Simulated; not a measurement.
BH, closed-shell singlet (the spin of the measured ground state), most abundant isotopes (1.0078 and 11.0093 u). Constants from fifth-degree fits in 1/R to seven points on the lowest solution found; no spin–orbit coupling, no relativity up to Kr; ω_e x_e and α_e move by some per cent with the fit.

Correlated levels freeze the cores. CBS: X⁻³ extrapolation of the correlation energy, Hartree–Fock from the larger set.

The values were computed with an electronic-structure code (Gaussian orbitals). Values without a source in brackets are computed.

```csv
level,r_e (Å),ω_e (cm⁻¹),ω_e x_e (cm⁻¹),α_e (cm⁻¹)
PBE/def2-TZVPP,1.2518,2245.4,45.9,0.415
"CCSD(T)/CBS(aug-cc-pVQZ, aug-cc-pV5Z)",1.2322,2360.9,49.4,0.422
```

Predict ω_e, ω_e x_e, B_e and the fall in zero-point energy on putting deuterium (2.014102 u) for H, at CCSD(T)/CBS(aug-cc-pVQZ, aug-cc-pV5Z).


The curve stays; ρ = √(μ_H/μ_D) = √(0.92330/1.70262) = 0.73640. ω_e scales with ρ: 1739 cm⁻¹; ω_e x_e and B_e with ρ²: 26.8 and 6.521 cm⁻¹. The zero-point energy falls by 306 cm⁻¹, by which D₀ of the deuteride is larger.

Doubts at one or more of the structures used: a restricted determinant that unrestricted orbitals would lower (CCSD(T)/CBS(aug-cc-pVQZ, aug-cc-pV5Z)).

The program is a code for electronic structure.
